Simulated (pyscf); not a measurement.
Optimised with ωB97X-D3(BJ)/def2-SVP in PySCF.

Question: For H₃C–CH•–SiH₃ → •H₂C–CH₂–SiH₃, a hydrogen shift (doublet surface; C–H broken, C–H formed), PBE/def2-TZVP gives ΔE‡ = 36.9 kcal/mol and ΔE = +2.4 kcal/mol (zero: the reactant's lowest minimum found). In which direction and how far do PBE0-D3(BJ)/def2-TZVP, M06-2X/def2-TZVP, ωB97M-D3(BJ)/def2-TZVP move these?

Answer: PBE0-D3(BJ): ΔE‡ = 39.7 kcal/mol, ΔE = +2.3 kcal/mol; M06-2X: ΔE‡ = 40.8 kcal/mol, ΔE = +2.2 kcal/mol; ωB97M-D3(BJ): ΔE‡ = 40.5 kcal/mol, ΔE = +2.4 kcal/mol. PBE's barrier lies under all of them, by 2.8 to 3.8 kcal/mol. Its reaction energy is nearly the same as theirs. Low barriers are usual for a GGA, whose delocalisation error favours stretched bonds. H₃C–CH•–SiH₃ lies 17.7 kcal/mol over its isomer H₃C–SiH•–CH₃ (electronic energy, ωB97M-D3(BJ)/def2-TZVP). •H₂C–CH₂–SiH₃ lies 20.0 kcal/mol over its isomer H₃C–SiH•–CH₃ (electronic energy, ωB97M-D3(BJ)/def2-TZVP). This is the saddle that the search found; another between the same sides may lie lower.
